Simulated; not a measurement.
Input for the program: R-wB97M-V/def2-TZVPPD on CH6Si (SMILES C[SiH3]) with ghost functions, monomers drawn apart or pushed together. Files ending in .json are basis or fitting sets from the Basis Set Exchange.

Input:
```yaml
crystal:
  periodic: [false, false, false]
  atoms:
    - {symbol: C, position_ang: [1.17248852, 1.45682073, 5.36568598]}
    - {symbol: Si, position_ang: [-0.34613416, 0.42375192, 5.72962531]}
    - {symbol: H, position_ang: [2.03108869, 1.10109400, 5.93814722]}
    - {symbol: H, position_ang: [1.00263970, 2.50310467, 5.62622078]}
    - {symbol: H, position_ang: [1.41944698, 1.40187803, 4.30455686]}
    - {symbol: H, position_ang: [-0.11772116, -0.99896807, 5.37300881]}
    - {symbol: H, position_ang: [-1.51402575, 0.90445563, 4.94960622]}
    - {symbol: H, position_ang: [-0.70039800, 0.48418533, 7.16911261]}
basis:
  gaussian:
    orbitals: def2-TZVPPD.json
    ghost_atoms:
      - {symbol: S, position_ang: [-0.00899415, -0.53450535, 0.30545501]}
      - {symbol: H, position_ang: [-0.02062415, -1.57213420, 1.15728415]}
      - {symbol: H, position_ang: [-1.14679066, -0.03469494, 0.81338900]}
hamiltonian:
  xc: {name: wB97M-V}
scf: {lower_state_search: off}
```

### Question
Predict the final total energy.

### Answer
-331.1674 hartree.

### Question
How many basis functions does it have, and what does it roughly cost on one machine?

### Answer
272 functions; about 14 core-seconds (a rough figure).
